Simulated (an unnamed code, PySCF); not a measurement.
Dimer: CH4 (SMILES C) (first 5 atoms) with C2H4 (SMILES C=C); geometry from B3LYP-D3(BJ)/def2-TZVP.
(charge 0, multiplicity 1):
```
atom    x (Å)    y (Å)    z (Å)
----  -------  -------  -------
C      0.0112  -0.0139  -0.4492
H      0.5747   0.1408   0.4694
H      0.5880   0.3476  -1.2996
H     -0.1927  -1.0766  -0.5752
H     -0.9306   0.5309  -0.3922
C     -0.5213   0.0190   3.2557
C      0.5044   0.0043   4.0937
H     -0.9117  -0.8905   2.8157
H     -1.0121   0.9419   2.9714
H      0.8953   0.9147   4.5320
H      0.9958  -0.9188   4.3765
```

Counterpoise-corrected where a basis set is named; no monomer relaxation.

Correlated levels freeze the cores. CBS(a, b) extrapolates the correlation energy as X⁻³ and adds the Hartree–Fock energy of set b.

Run with the unnamed code with Gaussian orbitals; PySCF for the dispersion terms.

PBE/def2-TZVPPD gives -0.16 kcal/mol for the interaction energy.

Where do these levels fall relative to PBE: PBE-D3(BJ)/def2-TZVPPD, r2SCAN/def2-TZVPPD, B3LYP/def2-TZVPPD, wB97M-V/def2-TZVPPD, B2PLYP/def2-TZVPPD, MP2/CBS(aug-cc-pVDZ, aug-cc-pVTZ), MP2/CBS(aug-cc-pVDZ, aug-cc-pVTZ) + ΔCCSD(T)/aug-cc-pVDZ.

Interaction energy at each level minus PBE's: PBE-D3(BJ)/def2-TZVPPD -0.62; r2SCAN/def2-TZVPPD -0.10; B3LYP/def2-TZVPPD 0.51; wB97M-V/def2-TZVPPD -0.32; B2PLYP/def2-TZVPPD 0.17; MP2/CBS(aug-cc-pVDZ, aug-cc-pVTZ) -0.43; MP2/CBS(aug-cc-pVDZ, aug-cc-pVTZ) + ΔCCSD(T)/aug-cc-pVDZ -0.40 kcal/mol. 2 of 7 lie above PBE; the widest gap is to PBE-D3(BJ)/def2-TZVPPD.
